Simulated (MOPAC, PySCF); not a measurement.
C4H6, SMILES `C1C=CC1`, neutral singlet in the gas phase.

Cartesian coordinates (Å):
SMILES: C1CCC=1
```xyz
10

C      0.4667    -1.0424     0.0005
C      1.1354     0.1120     0.0523
C     -0.1121     0.9718     0.0138
C     -0.8981    -0.3852    -0.0470
H      0.7716    -2.0811    -0.0061
H      2.1873     0.3627     0.1035
H     -0.2262     1.6071    -0.8673
H     -0.3044     1.5730     0.9052
H     -1.5492    -0.5760     0.8089
H     -1.4710    -0.5419    -0.9636
```
Charge 0, multiplicity 1.

All levels are single points at this geometry (B3LYP-D3(BJ)/def2-TZVP); Pople sets use spherical d functions. Orbital energies aren't observables, and empty levels follow the basis.

```
level                            HOMO (eV)  LUMO (eV)  gap (eV)  dipole (D)  vertical IE, Delta-SCF (eV)
-------------------------------  ---------  ---------  --------  ----------  ---------------------------
B3LYP-D3(BJ)/def2-TZVP in PySCF      -6.94       0.23      7.17        0.15                            –
B3LYP/3-21G in PySCF                 -6.73       0.82      7.55        0.15                            –
B3LYP/6-311+G** in PySCF             -6.96       0.13      7.09        0.20                            –
B3LYP/6-31G* in PySCF                -6.64       0.78      7.42        0.11                         9.28
M06-2X/6-31G* in PySCF               -8.16       1.93     10.09        0.11                            –
SVWN5/6-31G* in PySCF                -5.83      -0.24      5.59        0.20                         9.45
HF/3-21G in PySCF                    -9.53       5.08     14.62        0.08                            –
PM3 in MOPAC                         -9.90       1.08     10.98        0.15                            –
PM6 in MOPAC                         -9.82       1.26     11.08        0.34                            –
```
